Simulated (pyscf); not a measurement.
Thermochemistry of product channels of `[CH3][C]#[N]` + `[CH3]` [doublet] on the doublet surface, in eV, from ωB97M-D3(BJ)/def2-TZVP energies (ideal gas, 1 atm, RRHO with modes under 100 cm⁻¹ raised to 100, one conformer, R ln 2 for chiral ones without a mode under 150 cm⁻¹). Optimised with ωB97X-D3(BJ)/def2-SVP in PySCF.

| products | ΔE | ΔH(298 K) | ΔG(298 K) | ΔG(600 K) |
|---|---|---|---|---|
| `[CH3][C]([CH3])=[N]` [doublet] | (withheld) | -0.70 | -0.26 | +0.19 |
| `[CH3][CH2][CH]=[N]` [doublet] | -0.65 | -0.48 | -0.05 | +0.39 |

Question: Some entries are withheld; supply them.

Answer: 
- `[CH3][C]([CH3])=[N]` [doublet], ΔE: -0.87

The channel to H₃C–C(CH₃)=N• turns unfavourable between 298 and 1200 K (ΔG from -0.26 eV to +1.08 eV).

These are energies of the channels, which say nothing of barriers.
